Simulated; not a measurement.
Series CXY, Y = methyl, computed as singlets and as triplets. Isolated molecules, 0 K electronic values unless said otherwise. One relaxed conformer stands for each flexible species; it need not be the lowest. Strings in code marks are SMILES.

Quantity: adiabatic spin-state energy, in eV. The DFT solution of `C[C]C` and `C[C]Cl` is unstable or spin-contaminated; the geometry comes from it. For a triplet the (2e,2o) space is a single restricted open-shell determinant. The restricted reference of `C[C]C`, `C[C]F` and `C[C]Cl` is unstable towards unrestricted orbitals.

A: `C[C]F`: multiplicity 3 minus multiplicity 1
B: `C[C]C`: multiplicity 3 minus multiplicity 1
C: `C[C]Cl`: multiplicity 3 minus multiplicity 1

Task: Put the candidates in order of adiabatic spin-state energy, lowest first, for frozen-core fic-MRCISD+Q@CASSCF(2e,2o)/cc-pVTZ // B3LYP-D3(BJ)/def2-TZVP.

Result: B (0.041 eV), C (0.383 eV), A (0.86 eV)
